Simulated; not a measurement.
System: Al₂CdS₄ (I-4, No. 82). Method: revPBE (PAW).

Run with plane-wave cutoff 520 eV, scalar-relativistic PAW data made under PBE.

Computed at the level's own relaxed cell.

Q: Predict the volume per atom, lattice constant a and lattice parameter c.

A: 
* **volume per atom**: 24.10 Å³/atom
* **lattice constant a**: 5.707 Å
* **lattice parameter c**: 10.360 Å

Note: the volume lies 6 % above that of the published cell; the bulk modulus comes from volumes at which shape and atoms were relaxed.

Cost on a shared machine: around 40 core-minutes (rough).
